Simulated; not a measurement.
bcc Mo, treated with PBE (PAW).

A relaxed, unreconstructed slab of the (211) face has 12 atoms, two equal faces of 12.238 Å² each and an energy of -59467.8193 eV. A bulk cell of 6 atoms with the same orientation and in-plane k mesh has -29736.1397 eV. Energies are extrapolated to zero smearing.

Numerical settings: plane-wave cutoff 500 eV, 12×20×1 k mesh (along the axes of the cell as run), Fermi–Dirac smearing 0.1 eV, scalar-relativistic PAW data made under PBE.

Worked out: γ = (E_slab − N E_bulk per atom)/2A = [-59467.8193 − 12 × (-29736.1397/6)]/(2 × 12.238) = 0.1822 eV/Å². With 16.022 J/m² per eV/Å² this is 2.92 J/m², or 2.23 eV per surface cell and face.
